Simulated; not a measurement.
# Cl2H2Si: molecular dynamics

The plan is to follow the molecule's vibrations and see whether its bonds hold. The start is relaxed first. Runs: 40 steps of 2 fs at constant energy, with velocities drawn for 300 K; 150 steps of 0.25 fs under a Nosé-Hoover thermostat at 1000 K. SMILES of the start: Cl[SiH2]Cl.

All numbers below are computed with an electronic-structure code (RKS PBE0-D4/def2-mTZVP).

1 further run of the same task is left out (it didn't finish).

### 1 The starting structure

Bond lengths: Si1–Cl2 2.130 Å, Si1–Cl3 2.130 Å, Si1–H4 1.459 Å, Si1–H5 1.459 Å. Angles: Cl2–Si1–Cl3 109.4°, Cl2–Si1–H4 109.5°, Cl2–Si1–H5 109.5°, Cl3–Si1–H4 109.5°, Cl3–Si1–H5 109.5°, H4–Si1–H5 109.5°.

Structure file:

```xyz
5

Si    0.0000    0.0000    0.0000
Cl    0.0000    0.0000    2.1300
Cl    2.0086    0.0000   -0.7093
H    -0.6877    1.1914   -0.4862
H    -0.6877   -1.1914   -0.4862
```

### 2 Relaxing the start

input.yaml

```yaml
crystal:
  periodic: [false, false, false]
  atoms:
    - { symbol: Si, position_ang: [0.0, 0.0, 0.0] }
    - { symbol: Cl, position_ang: [0.0, 0.0, 2.13] }
    - { symbol: Cl, position_ang: [2.0086, 0.0, -0.7093] }
    - { symbol: H, position_ang: [-0.6877, 1.1914, -0.4862] }
    - { symbol: H, position_ang: [-0.6877, -1.1914, -0.4862] }
basis:
  gaussian: { orbitals: def2-mTZVP }
hamiltonian:
  xc: pbe0
  dispersion: d4
relax:
  f_tol: 0.02
  max_steps: 40
output:
  orbitals: {}
```

Started as:

```sh
dft run input.yaml --threads 1 --pin off --max-ram 2048MiB --backend cpu --events-out ev --progress --plain --runs-dir out
```

Log, shortened:

```text
Warning: RAYON_NUM_THREADS=1 ignored (pool sized by the plan → 1); use --threads N
[...]
Functional definition: PBE0
[...]
699 factors; integrals over basis functions are off by at most 5.5e-4 eV
[...]
mean field -32946.84201574 eV, -1210.7741119068 hartree, gradient 7.0e-5 eV, S^2 0.000000; 0 other end points of the search recorded, 0 dependent functions left out
[...]
reference -32946.84204335 eV, -1210.7741129215 hartree; 25, 25 occupied and 47, 47 virtual orbitals, 699 factors
relax step   1: F+E_penalty+E_count = -32946.94328562 eV  Δ(F+E_penalty+E_count) = +0.000e0 eV  max|allowed force component| = 1.337e0 eV/Å  Δτ_max = 0.0000 Å  (22 SCF iters, accepted)
[...]
relax step   3: F+E_penalty+E_count = -32947.06948039 eV  Δ(F+E_penalty+E_count) = -6.281e-3 eV  max|allowed force component| = 2.398e-2 eV/Å  Δτ_max = 0.0234 Å  (22 SCF iters, accepted)
[...]
relax step   4: F+E_penalty+E_count = -32947.06980274 eV  Δ(F+E_penalty+E_count) = -3.223e-4 eV  max|allowed force component| = 2.820e-3 eV/Å  Δτ_max = 0.0081 Å  (22 SCF iters, accepted)
699 factors; integrals over basis functions are off by at most 5.3e-4 eV
mean field -32946.96688273 eV, -1210.7787006841 hartree, gradient 7.9e-6 eV, S^2 0.000000; 1 other end points of the search recorded, 0 dependent functions left out
[...]
reference -32946.96691000 eV, -1210.7787016862 hartree; 25, 25 occupied and 47, 47 virtual orbitals, 699 factors
Total energy: -32947.06983001 eV, -1210.7824839268 hartree
Atom 0 at     0.010826     0.000000     0.007751 Å, force     0.002820    -0.000000     0.002036 eV/Å
Atom 1 at    -0.007546     0.000000     2.058633 Å, force     0.000763     0.000000    -0.001922 eV/Å
Atom 2 at     1.938484    -0.000000    -0.692640 Å, force    -0.001308     0.000000     0.001327 eV/Å
Atom 3 at    -0.654282     1.228831    -0.462722 Å, force    -0.001138     0.001797    -0.000720 eV/Å
Atom 4 at    -0.654282    -1.228831    -0.462722 Å, force    -0.001138    -0.001797    -0.000720 eV/Å
Dipole moment:    -0.263180    -0.000000    -0.186147 e Å
```

It took 9.6 s on 1 thread of Arm Neoverse V1, shared host; peak memory 0.14 GiB.

Relaxation path:

| step | energy from step 1 (eV) | largest force component (eV/Å) |
| --- | --- | --- |
| 1 | 0.0000 | 1.3375 |
| 2 | -0.1199 | 0.3949 |
| 3 | -0.1262 | 0.0240 |
| 4 | -0.1265 | 0.0028 |

Step 1 is the start.

After: Bond lengths: Si1–Cl2 2.051 Å, Si1–Cl3 2.051 Å, Si1–H4 1.474 Å, Si1–H5 1.474 Å. Angles: Cl2–Si1–Cl3 110.5°, Cl2–Si1–H4 108.4°, Cl2–Si1–H5 108.4°, Cl3–Si1–H4 108.4°, Cl3–Si1–H5 108.4°, H4–Si1–H5 112.9°.

### 3 Run 1

40 steps of 2 fs at constant energy, with velocities drawn for 300 K, from the relaxed start.

input.yaml

```yaml
crystal:
  periodic: [false, false, false]
  atoms:
    - { symbol: Si, position_ang: [0.010826, 0.0, 0.007751] }
    - { symbol: Cl, position_ang: [-0.007546, 0.0, 2.058633] }
    - { symbol: Cl, position_ang: [1.938484, 0.0, -0.69264] }
    - { symbol: H, position_ang: [-0.654282, 1.228831, -0.462722] }
    - { symbol: H, position_ang: [-0.654282, -1.228831, -0.462722] }
basis:
  gaussian: { orbitals: def2-mTZVP }
hamiltonian:
  xc: pbe0
  dispersion: d4
md:
  timestep: 2.0
  n_steps: 40
  ensemble: nve
  temperature: 300.0
  initial_velocities: maxwell_boltzmann
  seed: 272378
```

Started as:

```sh
dft run input.yaml --threads 1 --pin off --max-ram 2048MiB --backend cpu --events-out ev --progress --plain --runs-dir out
```

Log, shortened:

```text
Warning: RAYON_NUM_THREADS=1 ignored (pool sized by the plan → 1); use --threads N
[...]
Functional definition: PBE0
[...]
699 factors; integrals over basis functions are off by at most 5.3e-4 eV
[...]
mean field -32946.96688271 eV, -1210.7787006833 hartree, gradient 4.7e-5 eV, S^2 0.000000; 0 other end points of the search recorded, 0 dependent functions left out
[...]
reference -32946.96690998 eV, -1210.7787016854 hartree; 25, 25 occupied and 47, 47 virtual orbitals, 699 factors
md step     0: t =     0.00 fs  T =   300.0 K  F+E_penalty+E_count = -32947.06980272 eV  E_kin = 0.116334 eV  conserved = -32946.95346872 eV  (23 SCF iters)
[...]
md step    10: t =    20.00 fs  T =   198.6 K  F+E_penalty+E_count = -32947.02894427 eV  E_kin = 0.077030 eV  conserved = -32946.95191430 eV  (23 SCF iters, 3 dispersion substeps)
[...]
md step    39: t =    78.00 fs  T =   129.6 K  F+E_penalty+E_count = -32947.00186015 eV  E_kin = 0.050259 eV  conserved = -32946.95160083 eV  (23 SCF iters, 3 dispersion substeps)
[...]
md step    40: t =    80.00 fs  T =    57.5 K  F+E_penalty+E_count = -32946.96967451 eV  E_kin = 0.022287 eV  conserved = -32946.94738772 eV  (23 SCF iters, 3 dispersion substeps)
Total energy: -32946.96970190 eV, -1210.7788042868 hartree
Atom 0 at    -0.012659     0.003405    -0.021985 Å, force     0.494905    -1.212584     0.634579 eV/Å
Atom 1 at     0.005803     0.002575     2.069088 Å, force    -0.066448    -0.203823    -0.597776 eV/Å
Atom 2 at     1.943851    -0.003338    -0.679374 Å, force    -0.238761     0.235847    -0.007699 eV/Å
Atom 3 at    -0.739749     1.212191    -0.323860 Å, force    -0.213082     0.493555    -0.469541 eV/Å
Atom 4 at    -0.572682    -1.280220    -0.607332 Å, force     0.023386     0.687005     0.440436 eV/Å
Dipole moment:    -0.296546     0.018011    -0.253527 e Å
```

Wall time 79 s (1 thread of Arm Neoverse V1, shared host); peak memory 0.13 GiB.

### 4 Frames and traces

The trajectory, every 3 steps (energies from step 0):

| time (fs) | T (K) | potential energy change (meV/atom) | total energy change (meV/atom) |
| --- | --- | --- | --- |
| 0.0 | 300 | 0.0 | 0.00 |
| 6.0 | 178 | 9.9 | 0.40 |
| 12.0 | 63 | 19.4 | 0.96 |
| 18.0 | 126 | 14.7 | 1.14 |
| 24.0 | 173 | 11.0 | 1.15 |
| 30.0 | 153 | 12.2 | 0.81 |
| 36.0 | 111 | 15.1 | 0.45 |
| 42.0 | 169 | 10.3 | 0.15 |
| 48.0 | 209 | 7.4 | 0.34 |
| 54.0 | 110 | 15.7 | 0.98 |
| 60.0 | 57 | 20.2 | 1.34 |
| 66.0 | 160 | 11.9 | 1.09 |
| 72.0 | 214 | 7.3 | 0.61 |
| 78.0 | 130 | 13.6 | 0.37 |
| 80.0 | 57 | 20.0 | 1.22 |

time (fs), T (K) and a bar:
```
      0.0        300 ##############################
      4.0        186 ################
      6.0        178 ###############
     10.0         48 
     14.0        115 ########
     18.0        126 #########
     20.0        199 ##################
     24.0        173 ###############
     28.0        215 ####################
     32.0        102 ######
     34.0        124 #########
     38.0         64 ##
     42.0        169 ##############
     46.0        161 #############
     48.0        209 ###################
     52.0        129 ##########
     56.0        123 #########
     60.0         57 #
     62.0        126 #########
     66.0        160 #############
     70.0        256 #########################
     74.0        151 ############
     76.0        155 #############
     80.0         57 #
```

### 5 Positions and forces

Extended XYZ, with forces in eV/Å:

```xyz
5
time_fs=10.0 T=48 dE=0.1043
Si   -0.006    0.005   -0.021    0.221   -1.294    0.939
Cl    0.004   -0.004    2.069   -0.044    0.268   -0.550
Cl    1.940    0.003   -0.681   -0.082   -0.194   -0.048
H    -0.556    1.207   -0.589   -0.522    0.544   -0.104
H    -0.750   -1.285   -0.310    0.427    0.677   -0.236
5
time_fs=20.0 T=199 dE=0.0409
Si   -0.014    0.001   -0.024    0.081    0.386    0.412
Cl    0.014   -0.002    2.065   -0.141    0.121   -0.667
Cl    1.939    0.001   -0.670   -0.175   -0.072   -0.047
H    -0.673    1.220   -0.597    0.182   -0.273    0.365
H    -0.722   -1.213   -0.447    0.053   -0.162   -0.063
5
time_fs=30.0 T=153 dE=0.0612
Si   -0.017   -0.002   -0.012    0.199    1.001    0.183
Cl    0.021    0.003    2.044   -0.146   -0.182   -0.099
Cl    1.934   -0.002   -0.661   -0.080    0.165   -0.089
H    -0.777    1.233   -0.406    0.410   -0.350    0.016
H    -0.607   -1.177   -0.603   -0.382   -0.634   -0.011
5
time_fs=40.0 T=97 dE=0.0835
Si   -0.014   -0.001    0.004    0.254   -0.940   -0.425
Cl    0.024    0.003    2.022   -0.099   -0.243    0.757
Cl    1.927   -0.002   -0.654    0.095    0.159   -0.184
H    -0.707    1.225   -0.309   -0.270    0.487   -0.504
H    -0.605   -1.259   -0.581    0.019    0.537    0.355
5
time_fs=50.0 T=200 dE=0.0404
Si   -0.005    0.000    0.007   -0.381   -0.376   -0.587
Cl    0.024   -0.002    2.018   -0.093    0.081    0.858
Cl    1.922    0.002   -0.652    0.257   -0.115   -0.249
H    -0.632    1.230   -0.501   -0.101    0.047    0.015
H    -0.743   -1.240   -0.407    0.318    0.364   -0.038
5
time_fs=60.0 T=57 dE=0.1009
Si   -0.005    0.000   -0.006   -0.082    1.139   -0.214
Cl    0.021   -0.005    2.036   -0.116    0.254    0.187
Cl    1.924    0.004   -0.657    0.291   -0.217   -0.190
H    -0.612    1.216   -0.672    0.128   -0.400    0.607
H    -0.760   -1.170   -0.351   -0.221   -0.775   -0.390
5
time_fs=70.0 T=256 dE=0.0172
Si   -0.011    0.003   -0.023    0.169   -0.261    0.588
Cl    0.015   -0.002    2.059   -0.143    0.059   -0.520
Cl    1.933    0.000   -0.666    0.027    0.014   -0.123
H    -0.670    1.219   -0.521   -0.065    0.076    0.037
H    -0.662   -1.247   -0.474    0.012    0.112    0.018
5
time_fs=80.0 T=57 dE=0.1001
Si   -0.013    0.003   -0.022    0.495   -1.213    0.635
Cl    0.006    0.003    2.069   -0.066   -0.204   -0.598
Cl    1.944   -0.003   -0.679   -0.239    0.236   -0.008
H    -0.740    1.212   -0.324   -0.213    0.494   -0.469
H    -0.573   -1.280   -0.607    0.023    0.687    0.440
```

Reading of run 1. The temperature starts at 300 K and averages 148 K in the second half, where it ranges from 57 to 256 K. About half is expected from a start at a minimum: kinetic energy passes into potential energy until both shares match. The total energy strays from its start by at most 1.34 meV/atom, 12 % of the mean kinetic energy, which is poor: the step of 2 fs is too long for the fastest motion. No bond forms or breaks.

### 6 Run 2

150 steps of 0.25 fs under a Nosé-Hoover thermostat at 1000 K, starting from the last frame of an earlier run, with new velocities.

input.yaml

```yaml
crystal:
  periodic: [false, false, false]
  atoms:
    - { symbol: Si, position_ang: [-0.012659, 0.003405, -0.021985] }
    - { symbol: Cl, position_ang: [0.005803, 0.002575, 2.069088] }
    - { symbol: Cl, position_ang: [1.943851, -0.003338, -0.679374] }
    - { symbol: H, position_ang: [-0.739749, 1.212191, -0.32386] }
    - { symbol: H, position_ang: [-0.572682, -1.28022, -0.607332] }
basis:
  gaussian: { orbitals: def2-mTZVP }
hamiltonian:
  xc: pbe0
  dispersion: d4
md:
  timestep: 0.25
  n_steps: 150
  ensemble: nvt_nose_hoover
  temperature: 1000.0
  initial_velocities: maxwell_boltzmann
  seed: 488628
  nose_hoover: { tau: 1.0, chain_length: 1 }
```

Started as:

```sh
dft run input.yaml --threads 1 --pin off --max-ram 2048MiB --backend cpu --events-out ev --progress --plain --runs-dir out
```

Log, shortened:

```text
Warning: RAYON_NUM_THREADS=1 ignored (pool sized by the plan → 1); use --threads N
[...]
Functional definition: PBE0
[...]
699 factors; integrals over basis functions are off by at most 5.8e-4 eV
[...]
mean field -32946.86679807 eV, -1210.7750226408 hartree, gradient 3.6e-5 eV, S^2 0.000000; 0 other end points of the search recorded, 0 dependent functions left out
[...]
reference -32946.86682546 eV, -1210.7750236473 hartree; 25, 25 occupied and 47, 47 virtual orbitals, 699 factors
md step     0: t =     0.00 fs  T =  1000.0 K  F+E_penalty+E_count = -32946.96967410 eV  E_kin = 0.387780 eV  conserved = -32946.58189410 eV  (22 SCF iters)
[...]
md step    19: t =     4.75 fs  T =   964.4 K  F+E_penalty+E_count = -32946.89007951 eV  E_kin = 0.373974 eV  conserved = -32946.58170950 eV  (22 SCF iters)
[...]
md step    38: t =     9.50 fs  T =   916.9 K  F+E_penalty+E_count = -32946.64821186 eV  E_kin = 0.355550 eV  conserved = -32946.58131489 eV  (23 SCF iters)
[...]
md step    57: t =    14.25 fs  T =   624.7 K  F+E_penalty+E_count = -32946.55438493 eV  E_kin = 0.242239 eV  conserved = -32946.58148873 eV  (23 SCF iters)
[...]
md step    74: t =    18.50 fs  T =   560.7 K  F+E_penalty+E_count = -32946.44268239 eV  E_kin = 0.217436 eV  conserved = -32946.58146730 eV  (23 SCF iters)
md step    75: t =    18.75 fs  T =   504.6 K  F+E_penalty+E_count = -32946.40974108 eV  E_kin = 0.195655 eV  conserved = -32946.58131095 eV  (23 SCF iters)
```

### 7 The output, continued: dynamics from the last frame of an earlier run

Output, continued, shortened:

```text
md step    76: t =    19.00 fs  T =   487.2 K  F+E_penalty+E_count = -32946.38078422 eV  E_kin = 0.188920 eV  conserved = -32946.58115878 eV  (23 SCF iters)
[...]
md step    94: t =    23.50 fs  T =   343.4 K  F+E_penalty+E_count = -32946.63621134 eV  E_kin = 0.133155 eV  conserved = -32946.58218844 eV  (20 SCF iters)
[...]
md step   112: t =    28.00 fs  T =   467.5 K  F+E_penalty+E_count = -32946.63020205 eV  E_kin = 0.181268 eV  conserved = -32946.58166470 eV  (20 SCF iters)
[...]
md step   130: t =    32.50 fs  T =   498.0 K  F+E_penalty+E_count = -32946.99450517 eV  E_kin = 0.193109 eV  conserved = -32946.58212594 eV  (20 SCF iters)
[...]
md step   148: t =    37.00 fs  T =   677.7 K  F+E_penalty+E_count = -32946.87553651 eV  E_kin = 0.262782 eV  conserved = -32946.58174218 eV  (21 SCF iters)
[...]
md step   149: t =    37.25 fs  T =   788.1 K  F+E_penalty+E_count = -32946.88618276 eV  E_kin = 0.305597 eV  conserved = -32946.58181937 eV  (20 SCF iters)
[...]
md step   150: t =    37.50 fs  T =   939.2 K  F+E_penalty+E_count = -32946.89820591 eV  E_kin = 0.364196 eV  conserved = -32946.58189952 eV  (22 SCF iters)
Total energy: -32946.89823311 eV, -1210.7761778571 hartree
Atom 0 at    -0.000346     0.000844    -0.038552 Å, force     0.601163    -1.317897     1.534591 eV/Å
Atom 1 at     0.014895     0.004411     2.069683 Å, force    -0.111051    -0.159133    -0.884451 eV/Å
Atom 2 at     1.927491    -0.003579    -0.663833 Å, force     0.325359     0.159384    -0.226453 eV/Å
Atom 3 at    -0.748498     1.110898    -0.408786 Å, force    -0.736608     1.798755    -0.575329 eV/Å
Atom 4 at    -0.651405    -1.163684    -0.628272 Å, force    -0.078862    -0.481109     0.151642 eV/Å
Dipole moment:    -0.229065     0.013358    -0.272025 e Å
```

Run time: 4.9 min. Hardware: 1 thread of Arm Neoverse V1, shared host; peak memory 0.13 GiB.

### 8 Frames and traces

One step in 6; energies are changes from step 0:

| time (fs) | T (K) | potential energy change (meV/atom) | conserved energy change (meV/atom) |
| --- | --- | --- | --- |
| 0.0 | 1000 | 0.0 | 0.00 |
| 1.5 | 828 | 23.4 | 0.09 |
| 3.0 | 1276 | 39.4 | 0.16 |
| 4.5 | 1104 | 19.5 | 0.05 |
| 6.0 | 636 | 5.7 | 0.00 |
| 7.5 | 1017 | 11.5 | 0.01 |
| 9.0 | 1152 | 48.6 | 0.09 |
| 10.5 | 690 | 89.3 | 0.16 |
| 12.0 | 1499 | 101.4 | 0.15 |
| 13.5 | 957 | 89.8 | 0.10 |
| 15.0 | 628 | 75.6 | 0.06 |
| 16.5 | 1319 | 64.2 | 0.01 |
| 18.0 | 777 | 91.0 | 0.03 |
| 19.5 | 608 | 125.7 | 0.20 |
| 21.0 | 2316 | 101.6 | 0.08 |
| 22.5 | 426 | 73.5 | -0.04 |
| 24.0 | 484 | 64.0 | -0.06 |
| 25.5 | 2048 | 62.5 | 0.00 |
| 27.0 | 585 | 72.2 | 0.05 |
| 28.5 | 675 | 61.7 | 0.04 |
| 30.0 | 1821 | 25.9 | 0.00 |
| 31.5 | 551 | 1.9 | -0.03 |
| 33.0 | 662 | -7.2 | -0.05 |
| 34.5 | 1652 | -0.2 | -0.02 |
| 36.0 | 655 | 20.7 | 0.06 |
| 37.5 | 939 | 14.3 | 0.00 |

time (fs), T (K) and a bar:
```
      0.0       1000 ############
      1.8        840 #########
      3.2       1386 ###################
      5.0        846 #########
      6.5        676 ######
      8.2       1294 ##################
      9.8        816 #########
     11.5       1089 ##############
     13.0       1373 ###################
     14.8        596 ####
     16.2       1202 ################
     18.0        777 ########
     19.5        608 #####
     21.2       1959 ##############################
     22.8        358 
     24.5        840 #########
     26.0       1697 #########################
     27.8        434 #
     29.2       1434 ####################
     31.0        813 #########
     32.5        498 ###
     34.2       1612 #######################
     35.8        762 ########
     37.5        939 ###########
```

### 9 Frames from the trajectory

Extended XYZ, with forces in eV/Å:

```xyz
5
time_fs=4.8 T=964 dE=0.0796
Si    0.004    0.005    0.017   -0.002   -2.243   -0.665
Cl    0.007    0.002    2.035   -0.007   -0.107    0.617
Cl    1.935   -0.002   -0.674   -0.100    0.148   -0.043
H    -0.780    1.084   -0.401   -0.556    1.660   -0.534
H    -0.721   -1.212   -0.589    0.666    0.541    0.626
5
time_fs=9.5 T=917 dE=0.3215
Si    0.018   -0.006    0.047   -1.164    2.721   -2.274
Cl    0.007    0.000    2.007    0.023    0.015    1.923
Cl    1.927    0.000   -0.670    0.102    0.005   -0.104
H    -0.872    1.235   -0.544    1.452   -1.174    0.860
H    -0.742   -1.075   -0.460   -0.412   -1.567   -0.405
5
time_fs=14.0 T=692 dE=0.4268
Si    0.030   -0.007    0.074   -1.870    1.782   -4.304
Cl    0.009   -0.002    1.976    0.087    0.246    3.873
Cl    1.913    0.004   -0.664    0.512   -0.209   -0.236
H    -0.717    1.275   -0.604    1.008   -1.388    1.019
H    -0.817   -1.143   -0.298    0.262   -0.431   -0.351
5
time_fs=18.8 T=505 dE=0.5599
Si    0.029    0.001    0.070   -0.350   -3.660   -2.293
Cl    0.010   -0.003    1.971    0.065    0.323    4.113
Cl    1.905    0.006   -0.660    0.999   -0.396   -0.362
H    -0.441    1.122   -0.502   -1.587    2.752   -1.172
H    -0.827   -1.268   -0.230    0.873    0.981   -0.286
5
time_fs=23.5 T=343 dE=0.3335
Si    0.022   -0.008    0.040    0.056    0.131   -1.286
Cl    0.013   -0.002    1.990   -0.050    0.274    2.647
Cl    1.899    0.007   -0.656    1.468   -0.547   -0.503
H    -0.286    1.307   -0.502   -1.143    0.168   -0.103
H    -0.663   -1.272   -0.209   -0.331   -0.026   -0.756
5
time_fs=28.0 T=467 dE=0.3395
Si    0.016   -0.014    0.010   -0.455    2.691   -0.709
Cl    0.015    0.001    2.019   -0.138    0.081    0.973
Cl    1.904    0.004   -0.657    1.254   -0.319   -0.458
H    -0.414    1.484   -0.533   -0.128   -2.220    0.690
H    -0.606   -1.270   -0.344   -0.533   -0.232   -0.496
5
time_fs=32.8 T=561 dE=-0.0309
Si    0.009   -0.005   -0.018   -0.614   -0.201    0.304
Cl    0.015    0.003    2.047   -0.155   -0.082   -0.184
Cl    1.913    0.000   -0.659    0.911   -0.089   -0.363
H    -0.549    1.299   -0.459   -0.241   -0.329   -0.003
H    -0.635   -1.280   -0.521    0.099    0.701    0.246
5
time_fs=37.5 T=939 dE=0.0715
Si    0.000    0.001   -0.039    0.601   -1.318    1.535
Cl    0.015    0.004    2.070   -0.111   -0.159   -0.884
Cl    1.927   -0.004   -0.664    0.325    0.159   -0.227
H    -0.749    1.111   -0.409   -0.737    1.799   -0.575
H    -0.651   -1.164   -0.628   -0.079   -0.481    0.152
```

Reading of run 2. Against a set 1000 K the second half averages 990 K with a spread of 540 K. A thermostat time of 1 fs is as short as the fastest vibrations or shorter, so the thermostat can drive swings of its own. The conserved energy strays from its start by at most 0.21 meV/atom, 0.3 % of the mean kinetic energy, which is good for a step of 0.25 fs. The bonds all hold.

### 10 Summary of results

| quantity | value |
| --- | --- |
| relaxation of the start | 3 moves, 0.127 eV lower |
| run 1: length | 40 steps of 2 fs |
| run 1: temperature, first and last step | 300 and 57 K |
| run 1: temperature, second half | mean 148 K, from 57 to 256 K |
| run 1: potential energy, second half | +12 meV/atom from this run's first step |
| run 1: largest change of the total energy | 1.34 meV/atom |
| run 1: bonds formed or broken | 0 |
| run 2: length | 150 steps of 0.25 fs |
| run 2: temperature, first and last step | 1000 and 939 K |
| run 2: temperature, second half | mean 990 K, from 322 to 2334 K |
| run 2: potential energy, second half | +49 meV/atom from this run's first step |
| run 2: largest change of the conserved energy | 0.21 meV/atom |
| run 2: bonds formed or broken | 0 |

What this shows: Mean temperatures of the second halves: 148 K, 990 K. No bond formed or broke in any run. A run of 38 fs with 5 atoms shows the motion but fixes no equilibrium value. The nuclei move classically, without zero-point motion, which matters most for hydrogen.
